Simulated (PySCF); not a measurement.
Donors bound to Ga(H)3. Isolated molecules, 0 K electronic values unless said otherwise. One relaxed conformer stands for each flexible species; it need not be the lowest. Strings in code marks are SMILES.

Quantity: electronic binding energy of the ligand (relaxed singlet parts, no counterpoise or zero-point term), in kcal/mol.

A: S(CH3)2: [Ga(H)3(S(CH3)2)]
B: H2O: [Ga(H)3(H2O)]
C: H2S: [Ga(H)3(H2S)]

Problem. Put the candidates in order of electronic binding energy of the ligand (relaxed singlet parts, no counterpoise or zero-point term), lowest first, for PBE-D3(BJ)/def2-TZVP // PBE0-D3(BJ)/def2-SVP (PySCF).

Solution. C (13.4 kcal/mol), B (14.9 kcal/mol), A (21.2 kcal/mol)
